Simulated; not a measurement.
Saddle point of C3H6O2, singlet (C₃H₆O₂ (COC(C)=O) → C₃H₆O₂ (C=C(O)OC); bonds formed: H1–O6; bonds broken: H1–C2), PBE0-D4/def2-TZVP structure:

```json
{"atom": "H1", "x (Å)": "1.3125", "y (Å)": "-0.0153", "z (Å)": "1.4258"}
{"atom": "C2", "x (Å)": "1.7156", "y (Å)": "0.7550", "z (Å)": "0.1854"}
{"atom": "C3", "x (Å)": "0.4002", "y (Å)": "0.2352", "z (Å)": "0.1913"}
{"atom": "O4", "x (Å)": "-0.3925", "y (Å)": "0.0817", "z (Å)": "-0.8311"}
{"atom": "C5", "x (Å)": "-1.5825", "y (Å)": "-0.6867", "z (Å)": "-0.6259"}
{"atom": "O6", "x (Å)": "0.0863", "y (Å)": "-0.1947", "z (Å)": "1.3620"}
{"atom": "H7", "x (Å)": "2.2923", "y (Å)": "0.7797", "z (Å)": "-0.7321"}
{"atom": "H8", "x (Å)": "1.7959", "y (Å)": "1.6597", "z (Å)": "0.7863"}
{"atom": "H9", "x (Å)": "-1.3568", "y (Å)": "-1.5875", "z (Å)": "-0.0557"}
{"atom": "H10", "x (Å)": "-1.9502", "y (Å)": "-0.9349", "z (Å)": "-1.6187"}
{"atom": "H11", "x (Å)": "-2.3208", "y (Å)": "-0.0924", "z (Å)": "-0.0874"}
```

Energies are electronic, without zero-point energy. Barriers and step energies count from the start structure reached by relaxing down the imaginary mode; all methods use the PBE0-D4 structures, on which another method's saddle can fall below an end. Basis: def2-TZVPP, with def2-QZVPP for the basis limit; cores frozen in the correlated methods. B3LYP uses VWN-RPA correlation. Extrapolation: Hartree–Fock as exp(−7.88 √X), correlation as X^−2.97.

| method | barrier (eV) | step energy (eV) |
| --- | --- | --- |
| SPW92 | 2.623 | 1.158 |
| PBE-D4 | 2.855 | 1.269 |
| BLYP-D4 | 3.006 | 1.278 |
| r2SCAN-D4 | 3.034 | 1.290 |
| B97M-V | 3.174 | 1.300 |
| PBE0-D4 | 3.060 | 1.260 |
| B3LYP-D4 | ? | 1.267 |
| r2SCAN0-D4 | ? | 1.271 |
| BHLYP-D4 | 3.402 | 1.271 |
| CAM-B3LYP-D4 | 3.205 | 1.275 |
| wB97X-V | 3.226 | 1.331 |
| wB97M-V | 3.140 | 1.265 |
| B2PLYP | ? | 1.311 |
| PBE-QIDH | 3.195 | 1.301 |
| RPA on PBE | 3.195 | 1.312 |
| HF | 3.830 | 1.358 |
| MP2 | 3.167 | 1.314 |
| CCSD | 3.344 | 1.287 |
| CCSD(T) | 3.228 | 1.291 |

Task: Fill in the withheld barriers. (To be estimated.)

Result: By the calculation: B3LYP-D4 3.158; B2PLYP 3.198; r2SCAN0-D4 3.162 eV. Each is the energy of the saddle less that of the start structure, by the same method.

For comparison, the barrier by CCSD(T) at an estimated basis limit (MP2 extrapolated from triple and quadruple zeta, plus CCSD(T) − MP2 in triple zeta) is 3.212 eV.

T1 diagnostic: at most 0.017.

For scale, one of the runs: CCSD(T)/def2-TZVPP, 239 basis functions, launched by `dft run in.yaml --threads 4 --pin off --events-out ev --progress --plain --max-ram 9574MiB`. Hardware: 4 CPU threads of a Oxide Virtual Turin-like, shared host. Wall time 110 s; peak host memory 5 GiB.
